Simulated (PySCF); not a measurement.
Gas-phase reaction: 4 CH3CF3 = 4 CHF3 + C4H8 (isobutene)

Energies from PySCF (xtb for GFN2), thermal terms from the rigid-rotor harmonic-oscillator model, ideal gas at 1 bar. † marks an energy on the PBE0/def2-TZVP geometry and frequencies; other levels use their own. All species are closed-shell singlets.

PBE/def2-SVP gives ΔH°(298 K) = 237 kJ.

**Question.** What do BLYP/def2-TZVP†, PBE/def2-TZVP†, GFN2-xTB give?

**Answer.** BLYP/def2-TZVP†: 168 kJ; PBE/def2-TZVP†: 199 kJ; GFN2-xTB: 242 kJ. For scale, ΔH°(298 K) is 237 kJ at this level, 224 kJ at ωB97M-V/def2-TZVP†, and runs from 168 to 258 kJ over the 19 levels computed († marks an energy on the PBE0/def2-TZVP geometry).
